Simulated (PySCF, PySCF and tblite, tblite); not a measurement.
# C3H7NO: a scan of pyramidal angle, part 4 of 4

PySCF and tblite. Atoms count from 0.

### 22 Couplings, coordinate held at 51.7: B3LYP/6-31G*+pcJ-1

The job: settings as JSON, then the geometry in Å.

```
{"job": {"kind": "j", "xc": "B3LYP", "basis": {"default": "6-31G*", "H": "pcJ-1", "N": "pcJ-1"}, "nuclei": ["H", "N"], "every": 1, "pop": false}, "charge": 0, "multiplicity": 1}
C      2.014784     0.163360     0.212006
O      0.803197    -0.036986    -0.471506
N     -0.293776     0.042634     0.440324
C     -1.482990     0.615179    -0.145704
C     -1.386845    -0.838430     0.102888
H      2.165932    -0.600661     0.979692
H      2.049763     1.153182     0.676311
H      2.788778     0.082859    -0.548573
H     -1.418922     0.958405    -1.169767
H     -2.056958     1.243012     0.520712
H     -1.889438    -1.276871     0.953343
H     -1.261593    -1.490388    -0.751229
```

Output:

```text
coarse grid: 9752 points
cycle   1  E = -248.3745846410  dE =  6.212e-01  |g| = 5.281e-01  |ddm| = 2.876e+00
cycle   2  E = -248.3090115820  dE =  6.557e-02  |g| = 8.022e-01  |ddm| = 1.024e+00
cycle   3  E = -248.4287961342  dE = -1.198e-01  |g| = 1.106e-01  |ddm| = 6.443e-01
cycle   4  E = -248.4310300981  dE = -2.234e-03  |g| = 3.646e-02  |ddm| = 1.035e-01
cycle   5  E = -248.4313360033  dE = -3.059e-04  |g| = 6.337e-03  |ddm| = 3.280e-02
cycle   6  E = -248.4313414994  dE = -5.496e-06  |g| = 3.906e-03  |ddm| = 7.883e-03
cycle   7  E = -248.4313445920  dE = -3.093e-06  |g| = 4.323e-04  |ddm| = 2.697e-03
final grid: 93432 points
cycle   8  E = -248.4050016599  dE = -3.415e-05  |g| = 5.986e-03  |ddm| = 1.502e-02
cycle   9  E = -248.4049982843  dE =  3.376e-06  |g| = 7.206e-03  |ddm| = 1.011e-02
cycle  10  E = -248.4050103863  dE = -1.210e-05  |g| = 1.209e-03  |ddm| = 5.504e-03
cycle  11  E = -248.4050106520  dE = -2.658e-07  |g| = 2.434e-04  |ddm| = 1.017e-03
cycle  12  E = -248.4050106623  dE = -1.027e-08  |g| = 6.925e-05  |ddm| = 1.738e-04
cycle  13  E = -248.4050106632  dE = -8.899e-10  |g| = 1.826e-05  |ddm| = 5.988e-05
converged SCF energy = -248.4050106632

Indirect spin-spin couplings (Hz)
  i      j    bonds     total        FC       PSO       DSO        SD
  2 N    5 H    3     -1.930    -1.972     0.054    -0.048     0.035
  2 N    6 H    3     -1.873    -1.915     0.053    -0.046     0.035
  2 N    7 H    3    -11.951   -12.080    -0.077     0.222    -0.016
  2 N    8 H    2     -1.646    -1.539    -0.198     0.133    -0.042
  2 N    9 H    2    -10.939   -10.908    -0.231     0.085     0.116
  2 N   10 H    2    -11.021   -10.990    -0.233     0.084     0.118
  2 N   11 H    2     -1.643    -1.534    -0.198     0.134    -0.044
  5 H    6 H    2     -8.329    -7.704     1.917    -2.541         -
  5 H    7 H    2    -12.046   -11.348     2.014    -2.712         -
  5 H    8 H    5     -0.444    -0.031     1.148    -1.561         -
  5 H    9 H    5     -0.269     0.002     0.929    -1.200         -
  5 H   11 H    5     -0.230    -0.043     0.456    -0.643         -
  6 H    7 H    2    -11.968   -11.270     2.015    -2.713         -
  6 H    8 H    5     -0.229    -0.043     0.449    -0.635         -
  6 H   10 H    5     -0.268     0.003     0.930    -1.201         -
  6 H   11 H    5     -0.440    -0.027     1.146    -1.559         -
  7 H    9 H    5     -0.272     0.127     1.057    -1.456         -
  7 H   10 H    5     -0.270     0.128     1.056    -1.455         -
  8 H    9 H    2     -3.193    -2.373     2.234    -3.053         -
  8 H   10 H    3      5.062     5.968     2.080    -2.985         -
  8 H   11 H    3     10.090    10.164     0.203    -0.278         -
  9 H   10 H    3      7.109     7.262     0.468    -0.621         -
  9 H   11 H    3      4.963     5.868     2.077    -2.981         -
 10 H   11 H    2     -3.243    -2.423     2.235    -3.054         -
```

It took 8.7 s on 1 thread of AMD EPYC 7B13, shared host; peak memory 0.74 GiB.

In short: HOMO -6.60 eV, LUMO 1.76 eV; dipole 0.46 D.

### 23 The scan in numbers

The job: settings as JSON, then the geometry in Å.

```
{"job": {"smiles": "CON1CC1", "charge": 0, "mult": 1, "motion": "pyramidal angle", "what": "nitrogen in a small ring", "atoms": [2], "drives": [{"terms": [["t", [4, 1, 3, 2], 0.3333333333333333], ["t", [1, 3, 4, 2], 0.3333333333333333], ["t", [3, 4, 1, 2], 0.3333333333333333]], "values": [-1.3, -1, -0.7, -0.35, 0, 0.35, 0.7, 1, 1.3], "scaled": true}], "study": "scan", "seed": 690, "jobs": [{"kind": "nmr", "xc": "PBE0", "basis": "pcSseg-1", "solvent": "tetrahydrofuran", "every": 1}, {"kind": "j", "xc": "B3LYP", "basis": {"default": "6-31G*", "H": "pcJ-1", "N": "pcJ-1"}, "nuclei": ["H", "N"], "every": 1}], "xc": "PBE0", "basis": "pcSseg-1", "kind": "scan"}, "charge": 0, "multiplicity": 1}
C      2.011997     0.160688     0.214352
O      0.800785    -0.038020    -0.470541
N     -0.297055     0.044144     0.439974
C     -1.486342     0.614497    -0.147489
C     -1.388464    -0.838847     0.102032
H      2.163789    -0.604549     0.981018
H      2.046271     1.149666     0.680420
H      2.786111     0.082133    -0.546539
H     -1.423778     0.958483    -1.171263
H     -2.061549     1.240733     0.519266
H     -1.891880    -1.277698     0.951563
H     -1.258687    -1.491915    -0.750617
```

Output:

```text
coordinate    xTB      DFT (kcal/mol)
   -54.60   10.729   10.306
   -49.10    3.999    5.990
   -39.50    5.987   11.127
   -20.50   16.691   25.774
    -0.30   21.396   31.989
    20.20   18.468   27.722
    40.60    6.081   10.636
    51.70    0.000    0.000
    57.30    4.077    1.191
```

Shieldings (ppm) of atoms that vary much, hydrogens weighed ten times:

| coordinate (°) | DFT energy (kcal/mol) | O1 | N2 | C0 | C3 | C4 |
| --- | --- | --- | --- | --- | --- | --- |
| -54.6 | 10.31 | 226.3 | 142.3 | 141.6 | 164.2 | 164.1 |
| -49.1 | 5.99 | 249.6 | 139.6 | 141.3 | 168.9 | 168.9 |
| -39.5 | 11.13 | 262.4 | 136.7 | 137.7 | 168.6 | 168.6 |
| -20.5 | 25.77 | 266.5 | 140.5 | 129.3 | 162.6 | 162.6 |
| -0.3 | 31.99 | 263.5 | 140.6 | 122.8 | 159.3 | 159.2 |
| 20.2 | 27.72 | 249.9 | 128.9 | 119.6 | 159.0 | 159.0 |
| 40.6 | 10.64 | 224.3 | 118.3 | 121.2 | 161.8 | 161.8 |
| 51.7 | 0.00 | 193.3 | 126.5 | 123.9 | 159.4 | 159.4 |
| 57.3 | 1.19 | 154.0 | 131.5 | 125.4 | 153.1 | 153.2 |

Couplings (Hz) that vary most:

| coordinate (°) | H8–H9 | H10–H11 | N2–H11 | N2–H8 | N2–H10 | N2–H9 |
| --- | --- | --- | --- | --- | --- | --- |
| -54.6 | -6.9 | -6.8 | -9.6 | -9.7 | -1.0 | -1.0 |
| -49.1 | -4.6 | -4.6 | -11.5 | -11.5 | -1.8 | -1.8 |
| -39.5 | -0.6 | -0.6 | -12.2 | -12.2 | -2.7 | -2.7 |
| -20.5 | 5.2 | 5.2 | -7.1 | -7.1 | -1.2 | -1.2 |
| -0.3 | 7.8 | 7.8 | -0.7 | -0.7 | 0.1 | 0.1 |
| 20.2 | 6.5 | 6.4 | 0.2 | 0.2 | -4.2 | -4.2 |
| 40.6 | 0.5 | 0.4 | -2.3 | -2.3 | -11.2 | -11.2 |
| 51.7 | -3.2 | -3.2 | -1.6 | -1.6 | -11.0 | -10.9 |
| 57.3 | -4.4 | -4.4 | -1.0 | -1.0 | -9.4 | -9.4 |

### 24 Results

What follows sums up all 4 parts.

| quantity | value |
| --- | --- |
| energy range along the scan | DFT 31.99, xTB 21.40 kcal/mol |
| range of σ(O1) | 154.0 to 266.5 ppm |

In words: The coupling H8–H9 swings from -6.9 to 7.8 Hz along the coordinate. The DFT energy changes by 31.99 kcal/mol over the points computed, against kT of 0.59 kcal/mol at 298 K.
